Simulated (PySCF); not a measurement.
## Ionisation of 1-propanethiol

System: 1-propanethiol, `CCCS` (C3H8S). Non-hydrogen atoms are numbered in `[CH3:1][CH2:2][CH2:3][SH:4]`.

Computed at ωB97X-D3(BJ)/ma-def2-TZVP // PBE0-D3(BJ)/def2-SVP with PySCF (density fitting, grid level 2). The prefix ma- adds one diffuse s and one diffuse p function on all atoms but H. Zero-point and thermal terms (298.15 K, 1 bar) come from unscaled PBE0-D3(BJ)/def2-SVP harmonic frequencies, with soft modes damped to free rotors in the entropy.

Frontier levels of the parent: HOMO -9.26 eV, LUMO 1.15 eV.

Oxidation to the radical cation:
```
Vertical ionisation energy (electronic)              : 9.27 eV
Adiabatic ionisation energy (with zero-point energy) : 9.16 eV
Adiabatic, electronic part                           : 9.20 eV
Vertical gap at the product's structure              : 9.11 eV
Inner reorganisation energy (four-point)             : 162 meV
Relaxation of product / of parent                    : 78 / 84 meV
⟨S²⟩ of the product                                  : 0.755
Largest spin populations                             : S4 0.93
Largest changes of atomic charge                     : S4 0.69, H (on S4) 0.08
Distances that move most (Å)                         : C3–S4 1.819 → 1.776; C2–C3 1.520 → 1.557; S4–H 1.351 → 1.365
```

Measured values (NIST Chemistry WebBook, evaluated or the median of agreeing entries): adiabatic ionisation energy 9.20 eV (computed 9.16, difference -0.04).

Timing: the PySCF run behind this (12 atoms in its input) took 7.8 min (wall time) on one thread of Intel Xeon Platinum 8488C, with a peak memory of 0.77 GiB. The host was shared, so the time is rough.
